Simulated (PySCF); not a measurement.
# Calculated properties of `CCC[N+](=O)[O-]`

Compound: C3H7NO2.
Z-matrix (Å and degrees, PBE0-D3(BJ)/def2-TZVP geometry), rows numbered from 1:
```
C 
C   1  1.5185
C   2  1.5132  1  113.17
N   3  1.4987  2  111.29  1    62.92
O   4  1.2100  3  116.98  2    51.79
O   4  1.2094  3  117.50  2  -128.63
H   1  1.0911  2  110.74  3   177.68
H   1  1.0930  2  111.36  3    57.63
H   1  1.0925  2  111.33  3   -62.81
H   2  1.0941  1  110.32  3  -119.61
H   2  1.0920  1  110.63  3   122.28
H   3  1.0882  2  113.02  1   -55.81
H   3  1.0914  2  111.56  1   179.80
```

Some functional groups and rings: nitro group.

PBE0-D3(BJ)/def2-TZVP geometry optimisation, gas phase (PySCF):

* Point group: C1
* Rotational constants A, B, C: 6.217, 2.477, 2.390 GHz

B97-2/pcSseg-2 ground state and GIAO shieldings, non-relativistic (PySCF):

- Dipole moment: 3.78 D
- HOMO energy: -8.30 eV
- LUMO energy: -1.88 eV
- HOMO–LUMO gap: 6.42 eV
- 13C chemical shifts (computed TMS as zero) by class: 80.9 (C3), 25.8 (C2), 13.1 (C1) ppm
- 1H chemical shifts (computed TMS as zero) by class: 4.19 (H12/H13), 2.01 (H10/H11), 0.94 (H7/H8/H9) ppm
- Isotropic shieldings of nuclei other than C and H, by class: -154 (N4), -327 (O5/O6) ppm

Monoisotopic mass from the formula: 89.0477 u.

The rotational constants make it an asymmetric top with κ = (2B − A − C)/(A − C) = -0.95, nearer the prolate limit (−1). With B = h/(8π²I), that is 505.379 GHz u Å² over I, the principal moments of inertia are 81.3, 204.0 and 211.4 u Å² (most abundant isotopes); the inertial defect Ic − Ia − Ib is -73.9 u Å² (zero for a rigid planar frame, negative otherwise). The dipole equals about 12.6 × 10⁻³⁰ C·m (1 D = 3.33564 × 10⁻³⁰ C·m).

Geometry: PBE0-D3(BJ)/def2-TZVP, one conformer, isolated molecule. NMR classes are plain means over equivalent atoms (diastereotopic ones count apart unless rotation or inversion swaps them), as if these changed places fast; in this geometry the members of some classes differ.

For the geometry optimisation (PBE0-D3(BJ)/def2-TZVP), hardware: an Arm Neoverse V1 with one thread, no GPU, shared host with 32 logical CPUs at a one-minute load of 13. Cost: 4.9 min of wall time, 1.2 GiB resident at most.
